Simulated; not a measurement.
## Molecular dynamics of CH4OS2

Input:

```yaml
crystal:
  periodic: [false, false, false]
  atoms:
    - { symbol: C, position_ang: [-0.430624, 1.17171, -0.533854] }
    - { symbol: S, position_ang: [0.283002, 0.759844, 1.132083] }
    - { symbol: S, position_ang: [1.437477, -0.939459, 0.802068] }
    - { symbol: O, position_ang: [0.421095, -2.313378, 1.014728] }
    - { symbol: H, position_ang: [0.371934, 1.263742, -1.289171] }
    - { symbol: H, position_ang: [-0.943147, 2.147578, -0.41558] }
    - { symbol: H, position_ang: [-1.170245, 0.409737, -0.843705] }
    - { symbol: H, position_ang: [0.030489, -2.499774, 0.133421] }
basis:
  gaussian: { orbitals: def2-SVP }
hamiltonian:
  xc: blyp
md:
  timestep: 0.25
  n_steps: 300
  ensemble: nvt_langevin
  temperature: 700.0
  initial_velocities: maxwell_boltzmann
  seed: 101006
  friction: 0.02
```

Run as:

```bash
$ dft run input.yaml --threads 1 --pin off --max-ram 2048MiB --backend cpu --events-out ev --progress --plain --runs-dir out
```

It starts from a relaxed structure.

Output, in part (one step line in 4, the closing report, with atoms numbered from 0):

```
md step     0: t =     0.00 fs  T =   612.5 K  F+E_penalty+E_count = -24809.01033838 eV  E_kin = 0.633374 eV  (28 SCF iters)
md step     4: t =     1.00 fs  T =   590.6 K  F+E_penalty+E_count = -24808.92959378 eV  E_kin = 0.610713 eV  (31 SCF iters)
md step     8: t =     2.00 fs  T =   433.8 K  F+E_penalty+E_count = -24808.75914905 eV  E_kin = 0.448625 eV  (31 SCF iters)
md step    12: t =     3.00 fs  T =   362.6 K  F+E_penalty+E_count = -24808.66615753 eV  E_kin = 0.374950 eV  (31 SCF iters)
md step    16: t =     4.00 fs  T =   403.5 K  F+E_penalty+E_count = -24808.69620583 eV  E_kin = 0.417223 eV  (31 SCF iters)
md step    20: t =     5.00 fs  T =   544.5 K  F+E_penalty+E_count = -24808.78049533 eV  E_kin = 0.563067 eV  (31 SCF iters)
md step    24: t =     6.00 fs  T =   530.8 K  F+E_penalty+E_count = -24808.78550745 eV  E_kin = 0.548844 eV  (31 SCF iters)
md step    28: t =     7.00 fs  T =   433.1 K  F+E_penalty+E_count = -24808.70868176 eV  E_kin = 0.447901 eV  (31 SCF iters)
md step    32: t =     8.00 fs  T =   336.9 K  F+E_penalty+E_count = -24808.58709079 eV  E_kin = 0.348373 eV  (31 SCF iters)
md step    36: t =     9.00 fs  T =   319.1 K  F+E_penalty+E_count = -24808.52813299 eV  E_kin = 0.329963 eV  (32 SCF iters)
md step    40: t =    10.00 fs  T =   469.7 K  F+E_penalty+E_count = -24808.61488087 eV  E_kin = 0.485659 eV  (31 SCF iters)
md step    44: t =    11.00 fs  T =   619.1 K  F+E_penalty+E_count = -24808.74376337 eV  E_kin = 0.640217 eV  (31 SCF iters)
md step    48: t =    12.00 fs  T =   568.4 K  F+E_penalty+E_count = -24808.73811839 eV  E_kin = 0.587780 eV  (31 SCF iters)
md step    52: t =    13.00 fs  T =   469.6 K  F+E_penalty+E_count = -24808.59986047 eV  E_kin = 0.485598 eV  (31 SCF iters)
md step    56: t =    14.00 fs  T =   377.2 K  F+E_penalty+E_count = -24808.51530405 eV  E_kin = 0.390059 eV  (31 SCF iters)
md step    60: t =    15.00 fs  T =   452.0 K  F+E_penalty+E_count = -24808.58484216 eV  E_kin = 0.467427 eV  (31 SCF iters)
md step    64: t =    16.00 fs  T =   525.8 K  F+E_penalty+E_count = -24808.63776291 eV  E_kin = 0.543742 eV  (31 SCF iters)
md step    68: t =    17.00 fs  T =   448.0 K  F+E_penalty+E_count = -24808.59367294 eV  E_kin = 0.463294 eV  (31 SCF iters)
md step    72: t =    18.00 fs  T =   340.5 K  F+E_penalty+E_count = -24808.50819168 eV  E_kin = 0.352057 eV  (31 SCF iters)
md step    76: t =    19.00 fs  T =   267.2 K  F+E_penalty+E_count = -24808.43679421 eV  E_kin = 0.276258 eV  (30 SCF iters)
md step    80: t =    20.00 fs  T =   323.4 K  F+E_penalty+E_count = -24808.44353952 eV  E_kin = 0.334453 eV  (31 SCF iters)
md step    84: t =    21.00 fs  T =   411.6 K  F+E_penalty+E_count = -24808.53857812 eV  E_kin = 0.425606 eV  (31 SCF iters)
md step    88: t =    22.00 fs  T =   637.9 K  F+E_penalty+E_count = -24808.70148493 eV  E_kin = 0.659614 eV  (31 SCF iters)
md step    92: t =    23.00 fs  T =   747.5 K  F+E_penalty+E_count = -24808.77780530 eV  E_kin = 0.773006 eV  (31 SCF iters)
md step    96: t =    24.00 fs  T =   764.4 K  F+E_penalty+E_count = -24808.70470417 eV  E_kin = 0.790479 eV  (29 SCF iters)
md step   100: t =    25.00 fs  T =   613.4 K  F+E_penalty+E_count = -24808.59005582 eV  E_kin = 0.634290 eV  (31 SCF iters)
md step   104: t =    26.00 fs  T =   588.5 K  F+E_penalty+E_count = -24808.59905855 eV  E_kin = 0.608581 eV  (31 SCF iters)
md step   108: t =    27.00 fs  T =   697.7 K  F+E_penalty+E_count = -24808.64114983 eV  E_kin = 0.721475 eV  (30 SCF iters)
md step   112: t =    28.00 fs  T =   606.1 K  F+E_penalty+E_count = -24808.56845306 eV  E_kin = 0.626793 eV  (31 SCF iters)
md step   116: t =    29.00 fs  T =   431.2 K  F+E_penalty+E_count = -24808.40419046 eV  E_kin = 0.445913 eV  (31 SCF iters)
md step   120: t =    30.00 fs  T =   300.5 K  F+E_penalty+E_count = -24808.25558645 eV  E_kin = 0.310708 eV  (31 SCF iters)
md step   124: t =    31.00 fs  T =   237.5 K  F+E_penalty+E_count = -24808.20834925 eV  E_kin = 0.245553 eV  (32 SCF iters)
md step   128: t =    32.00 fs  T =   337.5 K  F+E_penalty+E_count = -24808.31115104 eV  E_kin = 0.349032 eV  (32 SCF iters)
md step   132: t =    33.00 fs  T =   569.9 K  F+E_penalty+E_count = -24808.49638981 eV  E_kin = 0.589336 eV  (31 SCF iters)
md step   136: t =    34.00 fs  T =   689.1 K  F+E_penalty+E_count = -24808.58803255 eV  E_kin = 0.712635 eV  (32 SCF iters)
md step   140: t =    35.00 fs  T =   710.1 K  F+E_penalty+E_count = -24808.50431440 eV  E_kin = 0.734306 eV  (32 SCF iters)
md step   144: t =    36.00 fs  T =   581.5 K  F+E_penalty+E_count = -24808.39891773 eV  E_kin = 0.601357 eV  (31 SCF iters)
md step   148: t =    37.00 fs  T =   608.4 K  F+E_penalty+E_count = -24808.47110296 eV  E_kin = 0.629183 eV  (31 SCF iters)
md step   152: t =    38.00 fs  T =   684.0 K  F+E_penalty+E_count = -24808.55629946 eV  E_kin = 0.707312 eV  (31 SCF iters)
md step   156: t =    39.00 fs  T =   661.1 K  F+E_penalty+E_count = -24808.52720505 eV  E_kin = 0.683665 eV  (31 SCF iters)
md step   160: t =    40.00 fs  T =   578.4 K  F+E_penalty+E_count = -24808.45819610 eV  E_kin = 0.598077 eV  (31 SCF iters)
md step   164: t =    41.00 fs  T =   497.5 K  F+E_penalty+E_count = -24808.39448914 eV  E_kin = 0.514477 eV  (31 SCF iters)
md step   168: t =    42.00 fs  T =   414.2 K  F+E_penalty+E_count = -24808.35358821 eV  E_kin = 0.428340 eV  (32 SCF iters)
md step   172: t =    43.00 fs  T =   524.1 K  F+E_penalty+E_count = -24808.39016306 eV  E_kin = 0.541947 eV  (32 SCF iters)
md step   176: t =    44.00 fs  T =   654.4 K  F+E_penalty+E_count = -24808.51005175 eV  E_kin = 0.676701 eV  (31 SCF iters)
md step   180: t =    45.00 fs  T =   809.4 K  F+E_penalty+E_count = -24808.62524247 eV  E_kin = 0.837025 eV  (31 SCF iters)
md step   184: t =    46.00 fs  T =   708.9 K  F+E_penalty+E_count = -24808.60041563 eV  E_kin = 0.733067 eV  (31 SCF iters)
md step   188: t =    47.00 fs  T =   621.4 K  F+E_penalty+E_count = -24808.48384361 eV  E_kin = 0.642614 eV  (31 SCF iters)
md step   192: t =    48.00 fs  T =   662.2 K  F+E_penalty+E_count = -24808.53942565 eV  E_kin = 0.684784 eV  (31 SCF iters)
md step   196: t =    49.00 fs  T =   857.9 K  F+E_penalty+E_count = -24808.64478349 eV  E_kin = 0.887093 eV  (31 SCF iters)
md step   200: t =    50.00 fs  T =   726.6 K  F+E_penalty+E_count = -24808.61257173 eV  E_kin = 0.751390 eV  (31 SCF iters)
md step   204: t =    51.00 fs  T =   573.8 K  F+E_penalty+E_count = -24808.54027766 eV  E_kin = 0.593366 eV  (31 SCF iters)
md step   208: t =    52.00 fs  T =   486.5 K  F+E_penalty+E_count = -24808.48263060 eV  E_kin = 0.503088 eV  (32 SCF iters)
md step   212: t =    53.00 fs  T =   419.9 K  F+E_penalty+E_count = -24808.43516826 eV  E_kin = 0.434164 eV  (31 SCF iters)
md step   216: t =    54.00 fs  T =   441.5 K  F+E_penalty+E_count = -24808.42733138 eV  E_kin = 0.456538 eV  (31 SCF iters)
md step   220: t =    55.00 fs  T =   533.1 K  F+E_penalty+E_count = -24808.51168625 eV  E_kin = 0.551308 eV  (32 SCF iters)
md step   224: t =    56.00 fs  T =   628.7 K  F+E_penalty+E_count = -24808.58828094 eV  E_kin = 0.650130 eV  (32 SCF iters)
md step   228: t =    57.00 fs  T =   555.0 K  F+E_penalty+E_count = -24808.58878508 eV  E_kin = 0.573943 eV  (32 SCF iters)
md step   232: t =    58.00 fs  T =   569.3 K  F+E_penalty+E_count = -24808.55740378 eV  E_kin = 0.588684 eV  (31 SCF iters)
md step   236: t =    59.00 fs  T =   514.7 K  F+E_penalty+E_count = -24808.56233978 eV  E_kin = 0.532239 eV  (31 SCF iters)
md step   240: t =    60.00 fs  T =   581.2 K  F+E_penalty+E_count = -24808.63153113 eV  E_kin = 0.600975 eV  (31 SCF iters)
md step   244: t =    61.00 fs  T =   579.0 K  F+E_penalty+E_count = -24808.68566723 eV  E_kin = 0.598716 eV  (31 SCF iters)
md step   248: t =    62.00 fs  T =   594.6 K  F+E_penalty+E_count = -24808.70289894 eV  E_kin = 0.614822 eV  (31 SCF iters)
md step   252: t =    63.00 fs  T =   582.2 K  F+E_penalty+E_count = -24808.64936854 eV  E_kin = 0.602043 eV  (29 SCF iters)
md step   256: t =    64.00 fs  T =   489.5 K  F+E_penalty+E_count = -24808.56500776 eV  E_kin = 0.506218 eV  (30 SCF iters)
md step   260: t =    65.00 fs  T =   453.5 K  F+E_penalty+E_count = -24808.50817269 eV  E_kin = 0.469006 eV  (31 SCF iters)
md step   264: t =    66.00 fs  T =   530.3 K  F+E_penalty+E_count = -24808.54284969 eV  E_kin = 0.548361 eV  (32 SCF iters)
md step   268: t =    67.00 fs  T =   548.2 K  F+E_penalty+E_count = -24808.61415805 eV  E_kin = 0.566882 eV  (31 SCF iters)
md step   272: t =    68.00 fs  T =   592.2 K  F+E_penalty+E_count = -24808.63770618 eV  E_kin = 0.612399 eV  (30 SCF iters)
md step   276: t =    69.00 fs  T =   668.8 K  F+E_penalty+E_count = -24808.61464694 eV  E_kin = 0.691620 eV  (32 SCF iters)
md step   280: t =    70.00 fs  T =   747.7 K  F+E_penalty+E_count = -24808.60061793 eV  E_kin = 0.773218 eV  (31 SCF iters)
md step   284: t =    71.00 fs  T =   890.3 K  F+E_penalty+E_count = -24808.71142510 eV  E_kin = 0.920608 eV  (31 SCF iters)
md step   288: t =    72.00 fs  T =   954.6 K  F+E_penalty+E_count = -24808.80879958 eV  E_kin = 0.987121 eV  (31 SCF iters)
md step   292: t =    73.00 fs  T =  1001.0 K  F+E_penalty+E_count = -24808.77103852 eV  E_kin = 1.035088 eV  (31 SCF iters)
md step   296: t =    74.00 fs  T =   883.3 K  F+E_penalty+E_count = -24808.66208753 eV  E_kin = 0.913451 eV  (31 SCF iters)
md step   300: t =    75.00 fs  T =   890.0 K  F+E_penalty+E_count = -24808.56422015 eV  E_kin = 0.920379 eV  (29 SCF iters)
Total energy: -24808.56449594 eV, -911.6979293767 hartree
Atom 0 at    -0.415823     0.920002    -0.152771 Å, force    -1.325697    -1.852594    -1.939633 eV/Å
Atom 1 at     0.483193     0.611723     1.332376 Å, force     0.756477    -0.102179     1.387414 eV/Å
Atom 2 at     1.625350    -1.009862     0.791629 Å, force     0.550105    -0.274239     0.194112 eV/Å
Atom 3 at     0.742113    -2.406110     1.278501 Å, force    -1.160099    -1.211255    -2.314043 eV/Å
Atom 4 at     0.205651     1.447723    -0.898838 Å, force     0.040666    -0.264941    -0.278480 eV/Å
Atom 5 at    -1.231288     1.600951     0.099363 Å, force    -0.662791     0.173606     0.082835 eV/Å
Atom 6 at    -0.848317    -0.139458    -0.563692 Å, force     0.724921     2.436111     0.588647 eV/Å
Atom 7 at     0.291785    -2.800421     0.399345 Å, force     1.076417     1.095493     2.279149 eV/Å
Dipole moment:    -0.281058     0.085864    -0.495862 e Å
```

All steps were run. A run of 0.075 ps of so small a system gives no equilibrium averages.

The same pairs are bonded in the first frame and the last. Pairs count as bonded within 1.25 times the sum of covalent radii (0.12 Å more for H–H).

Last frame:

```xyz
8
Properties=species:S:1:pos:R:3
C -0.416 0.920 -0.153
S 0.483 0.612 1.332
S 1.625 -1.010 0.792
O 0.742 -2.406 1.278
H 0.206 1.448 -0.899
H -1.231 1.601 0.099
H -0.848 -0.140 -0.564
H 0.292 -2.800 0.399
```

Run time: 12 min on 1 thread of Arm Neoverse V1, on a shared host, peak memory 0.11 GiB.
